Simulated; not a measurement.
## Molecular dynamics of ClH4NSi

Input:

```yaml
crystal:
  periodic: [false, false, false]
  atoms:
    - { symbol: Si, position_ang: [0.2188, 0.064379, -0.529751] }
    - { symbol: Cl, position_ang: [1.195584, -0.091338, 1.965816] }
    - { symbol: H, position_ang: [1.555705, 0.081175, 0.438884] }
    - { symbol: "N", position_ang: [-0.805578, 1.410757, -0.707185] }
    - { symbol: H, position_ang: [-1.808038, 1.392857, -0.552627] }
    - { symbol: H, position_ang: [-0.449002, 2.351367, -0.832942] }
    - { symbol: H, position_ang: [-0.739171, -1.079696, -0.369495] }
basis:
  gaussian: { orbitals: def2-SVP }
hamiltonian:
  xc: pbe0
  dispersion: d4
md:
  timestep: 0.5
  n_steps: 200
  ensemble: nve
  temperature: 300.0
  initial_velocities: maxwell_boltzmann
  seed: 8801
```

Run as:

```bash
$ dft run input.yaml --threads 1 --pin off --max-ram 2048MiB --backend cpu --events-out ev --progress --plain --runs-dir out
```

It starts at the highest image of a converged band. Of that band: Neighbouring images differ by up to 1.5 eV, so the band resolves the path poorly. A vibrational analysis at the climbing image gives one clearly imaginary mode, 724i cm⁻¹: a first-order saddle point.

Output, in part (step lines, the closing report, with atoms numbered from 0):

```
md step     0: t =     0.00 fs  T =   300.0 K  F+E_penalty+E_count = -21938.01130643 eV  E_kin = 0.193890 eV  conserved = -21937.81741644 eV  (25 SCF iters)
md step     1: t =     0.50 fs  T =   294.2 K  F+E_penalty+E_count = -21938.00750079 eV  E_kin = 0.190171 eV  conserved = -21937.81732976 eV  (27 SCF iters)
md step     2: t =     1.00 fs  T =   278.8 K  F+E_penalty+E_count = -21937.99732239 eV  E_kin = 0.180187 eV  conserved = -21937.81713528 eV  (27 SCF iters)
md step     3: t =     1.50 fs  T =   258.2 K  F+E_penalty+E_count = -21937.98377469 eV  E_kin = 0.166858 eV  conserved = -21937.81691651 eV  (26 SCF iters)
md step     4: t =     2.00 fs  T =   237.6 K  F+E_penalty+E_count = -21937.97028554 eV  E_kin = 0.153539 eV  conserved = -21937.81674676 eV  (25 SCF iters)
md step     5: t =     2.50 fs  T =   221.1 K  F+E_penalty+E_count = -21937.95953871 eV  E_kin = 0.142868 eV  conserved = -21937.81667079 eV  (24 SCF iters)
md step     6: t =     3.00 fs  T =   210.5 K  F+E_penalty+E_count = -21937.95272838 eV  E_kin = 0.136025 eV  conserved = -21937.81670366 eV  (24 SCF iters)
md step     7: t =     3.50 fs  T =   205.0 K  F+E_penalty+E_count = -21937.94931337 eV  E_kin = 0.132483 eV  conserved = -21937.81682995 eV  (24 SCF iters)
[... lines left out ...]
Total energy: -21939.59385368 eV, -806.2652029321 hartree
Atom 0 at     0.381578    -0.086417    -0.427561 Å, force    -2.062192     2.570134     1.862025 eV/Å
Atom 1 at     0.995510     0.045393     1.805716 Å, force    -0.306563    -0.688029    -2.658130 eV/Å
Atom 2 at     1.172929     0.266501    -1.608664 Å, force     1.159768    -0.060548    -0.006419 eV/Å
Atom 3 at    -0.658148     1.384658    -0.361217 Å, force     1.700552    -2.533551    -1.187687 eV/Å
Atom 4 at    -1.032322     1.790278     0.460897 Å, force    -0.543898     0.372596     0.717959 eV/Å
Atom 5 at    -0.859024     1.806829    -1.259090 Å, force    -0.178611     0.337776     0.249909 eV/Å
Atom 6 at    -0.269774    -1.362408    -0.933549 Å, force     0.230944     0.001622     1.022344 eV/Å
Dipole moment:    -0.173763     0.071200    -0.419798 e Å
```

The steps, from the saved trajectory:

| time (fs) | T (K) | potential energy less start (eV) | conserved less start (meV/atom) |
| --- | --- | --- | --- |
| 0 | 300 | 0.000 | 0.00 |
| 3 | 210 | 0.059 | 0.10 |
| 6 | 146 | 0.100 | 0.08 |
| 9 | 117 | 0.118 | 0.03 |
| 12 | 52 | 0.161 | 0.11 |
| 15 | 54 | 0.160 | 0.08 |
| 18 | 144 | 0.101 | 0.03 |
| 21 | 198 | 0.066 | 0.10 |
| 24 | 246 | 0.035 | 0.05 |
| 27 | 235 | 0.042 | 0.04 |
| 30 | 187 | 0.074 | 0.11 |
| 33 | 206 | 0.061 | 0.06 |
| 36 | 283 | 0.011 | 0.07 |
| 39 | 512 | -0.136 | 0.13 |
| 42 | 996 | -0.449 | 0.10 |
| 45 | 1767 | -0.948 | 0.00 |
| 48 | 2471 | -1.404 | -0.08 |
| 51 | 2651 | -1.520 | -0.12 |
| 54 | 2308 | -1.298 | -0.04 |
| 57 | 1913 | -1.042 | 0.05 |
| 60 | 1792 | -0.964 | 0.01 |
| 63 | 1928 | -1.051 | 0.12 |
| 66 | 2789 | -1.609 | -0.07 |
| 69 | 3471 | -2.051 | -0.24 |
| 72 | 3183 | -1.864 | -0.10 |
| 75 | 2638 | -1.511 | -0.04 |
| 78 | 2143 | -1.192 | -0.14 |
| 81 | 1397 | -0.709 | 0.05 |
| 84 | 1468 | -0.754 | 0.16 |
| 87 | 2638 | -1.512 | -0.19 |
| 90 | 3188 | -1.867 | -0.10 |
| 93 | 3315 | -1.949 | -0.03 |
| 96 | 3324 | -1.955 | -0.06 |
| 99 | 2972 | -1.727 | -0.06 |

The run went to its last step. The conserved energy stayed within 0.28 meV per atom of its start (net change 0.0073 meV per atom), so the integration is sound. The kinetic energy rose, since the run started high on the potential surface and went downhill. A run of 0.1 ps of so small a system gives no equilibrium averages. The orbitals stay closed-shell, which can raise the energy where a bond breaks towards radicals; this wasn't checked here.

Between its relaxed ends the band would form Cl2–H3 and break Si1–Cl2, Si1–H3. These pairs go: Cl2–H3 1.58 → 3.43 Å, Si1–Cl2 2.68 → 2.32 Å, Si1–H3 1.65 → 1.46 Å. In the last frame they stand as before the step (other bonds may differ from the relaxed reactants and products). It ends as one piece, ClH4NSi. Pairs count as bonded within 1.25 times the sum of covalent radii (0.12 Å more for H–H).

Last frame:

```xyz
7
Properties=species:S:1:pos:R:3
Si 0.382 -0.086 -0.428
Cl 0.996 0.045 1.806
H 1.173 0.267 -1.609
N -0.658 1.385 -0.361
H -1.032 1.790 0.461
H -0.859 1.807 -1.259
H -0.270 -1.362 -0.933
```

The run took 5.7 min on 1 thread of Arm Neoverse V2, with other jobs on the host, peak memory 0.12 GiB.
